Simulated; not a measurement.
For GeTe (R3m, No. 160, 2 atoms in the cell), r²SCAN+rVV10 (plane waves, PAW) gives:

- lattice parameter a: 4.172 Å
- c axis length: 10.808 Å
- cohesive energy: 3.33 eV/atom
- band gap: 0.59 eV

Problem. What does PBE0 (plane waves, PAW) give for the same quantities?

Solution. 
- lattice constant a: 4.174 Å (is nearly the same)
- lattice parameter c: 11.082 Å (increases by 2.5 %)
- cohesive energy: 3.00 eV/atom (decreases by 0.33 eV/atom)
- band gap: 1.25 eV (increases by 0.66 eV)

Changes are worked out from the printed values.

Unless a cell is named, each level is at its own relaxed cell (r²SCAN+rVV10 27.15, PBE0 27.87 Å³/atom).

Levels without +SOC leave out spin–orbit coupling, which shifts energies and cells of such heavy elements.

Levels without +SOC have no spin–orbit coupling; where heavier elements are present it shifts gaps, mostly down, and can invert bands. Density-functional gaps are differences of (generalised) Kohn–Sham levels.

Caveats: the relaxation could not lower the start's symmetry, so the cell can be a saddle point above a distorted one (r²SCAN+rVV10, PBE0). The program's density-functional and Hartree–Fock values are scalar-relativistic unless marked +SOC, with PAW data made under PBE.
